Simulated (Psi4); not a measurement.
**BPH3F (SMILES FBP) at HF/STO-3G**

What is the vertical singlet–triplet gap of BPH3F at HF/STO-3G? 

The results are computed with Psi4 1.11.

3 further runs of the same task are left out: 1 that didn't finish, 2 set aside as unsound or not needed.

## Step 1: The molecule

BPH3F has 6 atoms, charge 0, and is taken as a singlet. SMILES: `FBP`. Geometry: relaxed at GFN2-xTB. This is one conformer, not always the lowest.

Bond lengths: F1–B2 1.315 Å, B2–P3 1.888 Å, B2–H4 1.174 Å, P3–H5 1.380 Å, P3–H6 1.381 Å. Angles: F1–B2–P3 119.3°, F1–B2–H4 116.7°, P3–B2–H4 123.7°, B2–P3–H5 98.2°, B2–P3–H6 98.4°, H5–P3–H6 95.7°.

## Step 2: Energy and gradient at HF/STO-3G

File input.in:

```
memory 1600 MB

molecule system {
  0 1
  F     -2.34123839    -2.25544482     1.27329746
  B     -0.31539529    -1.56284130     0.01018562
  P      1.23623993     1.55726661     0.77363498
  H      0.54176558    -3.05152975    -1.39425883
  H      1.79733741     2.30064707    -1.66140941
  H     -0.91870925     3.01190219     0.99853128
  units bohr
  symmetry c1
  no_reorient
  no_com
}

set puream true
set e_convergence 1e-09
set d_convergence 1e-08
set scf_type pk

e_tot, wfn = gradient('hf/STO-3G', return_wfn=True)
oeprop(wfn, 'MULLIKEN_CHARGES', 'LOWDIN_CHARGES', 'MAYER_INDICES')
```

Launch:

```
$ psi4 -i input.in -o input.out -n 1
```

input.out, shortened:

```text
[...]
  Running in c1 symmetry.
[...]
  Nuclear repulsion =   89.428122536243592
[...]
  Multiplicity = 1
[...]
  Nalpha       = 16
  Nbeta        = 16
[...]
    Number of basis functions: 22
[...]
   @RHF iter   1:  -461.05807801233976   -1.99905e+00   1.19901e-02 DIIS/ADIIS
[...]
   @RHF iter  11:  -461.11585735941173   -5.68434e-13   3.38230e-09 DIIS
[...]
    Orbital Energies [Eh]
    ---------------------
    Doubly Occupied:
       1A    -78.914349     2A    -25.970160     3A     -7.437276
       4A     -7.231083     5A     -5.055392     6A     -5.055269
       7A     -5.052960     8A     -1.517936     9A     -0.815924
      10A     -0.647775    11A     -0.578897    12A     -0.520119
      13A     -0.507015    14A     -0.455887    15A     -0.372959
      16A     -0.275519
[...]
  @RHF Final Energy:  -461.11585735941173
   => Energetics <=
    Nuclear Repulsion Energy =             89.4281225362435919
    One-Electron Energy =                -820.2709162944995569
    Two-Electron Energy =                 269.7269363988442592
    Total Energy =                       -461.1158573594117343
[...]
 Multipole Moments:
 ------------------------------------------------------------------------------------
     Multipole            Electronic (a.u.)      Nuclear  (a.u.)        Total (a.u.)
 ------------------------------------------------------------------------------------
 L = 1.  Multiply by 2.5417464519 to convert [e a0] to [Debye]
 Dipole X            :          2.6009418           -2.6841293           -0.0831874
 Dipole Y            :          2.5967076           -2.4931912            0.1035164
 Dipole Z            :        -21.2818859           21.0579930           -0.2238929
 Magnitude           :                                                    0.2603149
[...]
  -Total Gradient:
     Atom            X                  Y                   Z
    ------   -----------------  -----------------  -----------------
       1       -0.011621622590    -0.003205780935     0.009664680849
       2        0.015200332005     0.007831098547    -0.010960955506
       3       -0.003656362566    -0.002967594526     0.002078273140
       4       -0.000481396476    -0.005778763391    -0.000741898560
       5        0.001293081778     0.001673461240    -0.000999839692
       6       -0.000734032144     0.002447579068     0.000959739769
[...]
  Mulliken Charges: (a.u.)
   Center  Symbol    Alpha    Beta     Spin     Total
       1     F     4.59222  4.59222  0.00000 -0.18444
       2     B     2.39287  2.39287  0.00000  0.21425
       3     P     7.36784  7.36784  0.00000  0.26432
       4     H     0.53976  0.53976  0.00000 -0.07952
       5     H     0.55316  0.55316  0.00000 -0.10632
       6     H     0.55414  0.55414  0.00000 -0.10829
   Total alpha = 16.00000, Total beta = 16.00000, Total charge =  0.00000
  Lowdin Charges: (a.u.)
   Center  Symbol    Alpha    Beta     Spin     Total
[...]
```

It took 3 s on 1 thread of Intel Xeon Platinum 8259CL at 2.50GHz (Skylake/Cascade Lake), shared host; peak memory 0.18 GiB.

## Step 3: The triplet: the energy at UHF/STO-3G

File calc.dat:

```
memory 1600 MB

molecule system {
  0 3
  F     -1.238930    -1.193530     0.673800
  B     -0.166900    -0.827020     0.005390
  P      0.654190     0.824070     0.409390
  H      0.286690    -1.614800    -0.737810
  H      0.951110     1.217450    -0.879180
  H     -0.486160     1.593830     0.528400
  symmetry c1
}

set reference uhf
set puream true
set e_convergence 1e-09
set d_convergence 1e-08
set scf_type pk
set maxiter 200

e_tot, wfn = energy("hf/STO-3G", return_wfn=True)
oeprop(wfn, "DIPOLE", "LOWDIN_CHARGES", "MULLIKEN_CHARGES")
```

Launch:

```
$ psi4 -n 1 calc.dat calc.out
```

calc.out, shortened:

```text
[...]
  Running in c1 symmetry.
[...]
  Nuclear repulsion =   89.428122497960914
[...]
  Multiplicity = 3
[...]
  Nalpha       = 17
  Nbeta        = 15
[...]
    Number of basis functions: 22
[...]
   @UHF iter   1:  -460.85809034472021   -1.79907e+00   1.00212e-02 DIIS/ADIIS
[...]
   @UHF iter  16:  -460.91400138958352   -4.54747e-13   5.81543e-09 DIIS
[...]
   @S^2 Observed:                2.011124887E+00
[...]
  @UHF Final Energy:  -460.91400138958352
   => Energetics <=
    Nuclear Repulsion Energy =             89.4281224979609135
    One-Electron Energy =                -819.9085172479872199
    Two-Electron Energy =                 269.5663933604428166
    Total Energy =                       -460.9140013895835182
  UHF NO Occupations:
  HONO-2 :   15  A 1.9965187
  HONO-1 :   16  A 1.0000000
[...]
 Multipole Moments:
 ------------------------------------------------------------------------------------
     Multipole            Electronic (a.u.)      Nuclear  (a.u.)        Total (a.u.)
 ------------------------------------------------------------------------------------
 L = 1.  Multiply by 2.5417464519 to convert [e a0] to [Debye]
 Dipole X            :         -0.5541677            1.4303349            0.8761671
 Dipole Y            :         -0.5345500            2.2777050            1.7431550
 Dipole Z            :          2.2839801           -2.0361758            0.2478044
 Magnitude           :                                                    1.9666380
[...]
  Mulliken Charges: (a.u.)
   Center  Symbol    Alpha    Beta     Spin     Total
       1     F     4.68341  4.53725  0.14616 -0.22067
       2     B     3.09579  1.97747  1.11833 -0.07326
       3     P     7.63210  6.85311  0.77899  0.51479
       4     H     0.53513  0.55831 -0.02318 -0.09344
       5     H     0.52721  0.53536 -0.00815 -0.06257
       6     H     0.52636  0.53850 -0.01214 -0.06485
   Total alpha = 17.00000, Total beta = 15.00000, Total charge = -0.00000
  Lowdin Charges: (a.u.)
   Center  Symbol    Alpha    Beta     Spin     Total
[...]
```

It took 2.8 s on 1 thread of Intel Xeon Platinum 8259CL at 2.50GHz (Skylake/Cascade Lake), shared host; peak memory 0.18 GiB.

## Step 4: What came out

At HF/STO-3G:

| quantity | value |
| --- | --- |
| singlet: total energy | -461.11586 Eh |
| singlet: dipole moment | 0.66 D |
| singlet: HOMO energy | -7.50 eV |
| singlet: LUMO energy | 7.50 eV |
| singlet: HOMO–LUMO gap | 15.00 eV |
| singlet: largest force on an atom | 1.044 eV/Å |
| triplet: total energy | -460.91400 Eh |
| triplet: dipole moment | 5.00 D |
| triplet: HOMO energy (highest over α and β) | -2.49 eV |
| triplet: LUMO energy (lowest over α and β) | 1.59 eV |
| triplet: ⟨S²⟩ | 2.011 |
| vertical energy of the triplet above the singlet | 5.493 eV |

**Reading.** At this shape the triplet lies 5.49 eV (127 kcal/mol) above the singlet. The largest force (singlet) is 1.04 eV/Å: the shape isn't a stationary point for this species at this level. In a minimal basis such a difference can be off by several eV, whatever the method.
